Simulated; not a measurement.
## Si (I4₁/amd, No. 141; start mp-92; another form than the element's usual one): properties by level of theory

| level (code) | lattice constant a (Å) | lattice parameter c (Å) |
|---|---|---|
| LDA | 4.759 | 2.618 |
| PBEsol | ? | 2.627 |
| r²SCAN-D4 | 4.775 | ? |

Task: Complete the blanks.

Result: 
- PBEsol, lattice constant a (Å): 4.783
- r²SCAN-D4, lattice parameter c (Å): 2.643

Caveats: the relaxation could not lower the start's symmetry, so the cell can be a saddle point above a distorted one (LDA, PBEsol, r²SCAN-D4). The program's density-functional and Hartree–Fock values are scalar-relativistic unless marked +SOC, with PAW data made under PBE.

Computed values are for the static lattice.

A start named mp-… is a Materials Project structure, which can be a computed phase never made.
